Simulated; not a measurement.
We consider 1T (CdI2-type) PdTe2, described by PBE (plane waves, PAW).

Q: Estimate the interlayer binding energy and layer repeat distance that the calculation returns.

A: 
interlayer binding energy: 19.0 meV/Å²
layer repeat distance: 5.206 Å

Note: the cell comes from a level without a dispersion term, which matters for the spacing of layers, chains or molecules.

Spin–orbit coupling is not included.

Static lattice: no zero-point or thermal effects.

Cost on a shared machine: about 5 core-minutes (a rough figure).
